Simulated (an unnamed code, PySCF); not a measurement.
System: 4,4-dimethylpent-1-ene, C₇H₁₄ (charge 0, singlet). 
Coordinates optimised at B3LYP-D3(BJ)/def2-TZVP (unnamed code):
```
C
C 1 1.5320
H 2 1.0906 1 111.31
H 2 1.0922 3 108.18 1 121.72
H 2 1.0926 3 107.76 4 116.42
C 1 1.5329 2 109.38 3 -179.42
H 6 1.0922 1 110.85 2 -59.43
H 6 1.0924 7 107.88 1 -121.79
H 6 1.0926 7 107.90 8 -116.35
C 1 1.5333 2 109.67 3 60.93
H 10 1.0909 1 111.67 2 -56.70
H 10 1.0921 11 107.53 1 -121.33
H 10 1.0928 11 108.10 12 -116.14
C 1 1.5507 2 110.03 3 -61.01
H 14 1.0938 1 108.45 2 -60.58
H 14 1.0962 15 106.77 1 115.75
C 14 1.4966 15 109.18 16 117.57
C 17 1.3271 14 124.95 15 7.73
H 18 1.0826 17 121.77 14 -179.81
H 18 1.0845 19 116.81 17 -179.84
H 17 1.0863 18 118.60 19 -0.01
```
Charge 0, spin multiplicity 1.


Wanted: enthalpy of formation at 298 K (from the atomisation energy, B3LYP-D3(BJ)/def2-TZVP harmonic zero-point and thermal terms from PySCF, and the atoms' enthalpies of formation in the G2/97 table; no spin-orbit terms, and no core term in the frozen-core levels), in eV. Correlated levels leave the core frozen unless marked. UHF or UKS for open shells. No spin-orbit coupling. Non-relativistic. The coupled-cluster limit lacks core correlation, which all-electron functionals hold. CBS marks a two-point X^-3 extrapolation of the correlation energy; Hartree-Fock from the larger set. The bracket is a focal-point correction in the basis named.

```tsv
level	program	enthalpy of formation at 298 K (eV)
HF/aug-cc-pVTZ	unnamed code	20.66
```

### Question
Estimate the value at RI-MP2/CBS(aug-cc-pVTZ,aug-cc-pVQZ)+[CCSD(T)-MP2]/aug-cc-pVTZ as computed with the unnamed code.

### Answer
-0.70 eV, so HF/aug-cc-pVTZ differs from it by 21.36 eV.
